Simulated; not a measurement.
Reaction: C2H4F2 (1,1-difluoroethane, SMILES CC(F)F) → CH3 (SMILES [CH3], doublet) + CHF2 (SMILES [CH](F)F, doublet) (the C-C bond breaks)
Each species at its own B3LYP-D3(BJ)/def2-TZVP minimum.

Total energies in hartree. UHF or UKS for unpaired electrons; spin-orbit terms are left out. Correlated methods leave the cores frozen. No relativity.

```csv
species,HF/cc-pVTZ,CCSD(T)/cc-pVTZ,HF/cc-pVQZ,CCSD(T)/cc-pVQZ,CCSD(T)/cc-pVDZ,CCSDT(Q)/cc-pVDZ
"1: C2H4F2 (1,1-difluoroethane, SMILES CC(F)F)",-277.05396,-277.95008,-277.07572,-278.03845,-277.65948,-277.66149
"2: CH3 (SMILES [CH3], doublet)",-39.57748,-39.76098,-39.58026,-39.77245,-39.71583,-39.71634
"3: CHF2 (SMILES F[CH]F, doublet)",-237.36012,-238.02815,-237.37981,-238.10338,-237.78610,-237.78775
```

Work out the bond dissociation energy (enthalpy at 298 K, B3LYP-D3(BJ) rigid-rotor harmonic-oscillator terms) in kcal/mol: take Hartree-Fock from cc-pVQZ, extrapolate the CCSD(T) correlation energy as X^-3 (X = 3, 4), and add CCSDT(Q) - CCSD(T) in cc-pVDZ. The further terms named in the bracket sum to -0.00875 hartree. 1 hartree = 627.51 kcal/mol.


Species 1: correlation (64·(-0.96273) - 27·(-0.89612))/37 = -1.01134; step -0.00201; E1 = -277.07572 + (-1.01134) + (-0.00201) = -278.08907
Species 2: correlation (64·(-0.19219) - 27·(-0.18350))/37 = -0.19853; step -0.00051; E2 = -39.58026 + (-0.19853) + (-0.00051) = -39.77930
Species 3: correlation (64·(-0.72357) - 27·(-0.66803))/37 = -0.76410; step -0.00165; E3 = -237.37981 + (-0.76410) + (-0.00165) = -238.14556
-1·E1 +1·E2 +1·E3 -0.00875 = 0.15546 hartree = 97.6 kcal/mol.
